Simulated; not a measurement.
# Al₂CdS₄ (I-4, No. 82)

Calculation: RPBE (plane waves, PAW).

Run with plane-wave cutoff 520 eV, scalar-relativistic PAW data made under PBE.

Cell (relaxed at this level):

```
Al2CdS4
1.0
   -2.86557     2.86557     5.19519
    2.86557    -2.86557     5.19519
    2.86557     2.86557    -5.19519
Al Cd S
2 1 4
Direct
  0.50000   0.50000   0.00000
  0.25000   0.75000   0.50000
  0.00000   0.00000   0.00000
  0.39152   0.84583   0.97390
  0.87193   0.41762   0.02610
  0.15417   0.12807   0.54569
  0.58238   0.60848   0.45431
```

```yaml
equilibrium_volume_per_atom: 24.37 Å³/atom
equilibrium_lattice_constant_a: 5.731 Å
lattice_parameter_c: 10.390 Å
```

Note: the volume lies 8 % above that of the published cell; the bulk modulus comes from volumes at which shape and atoms were relaxed.
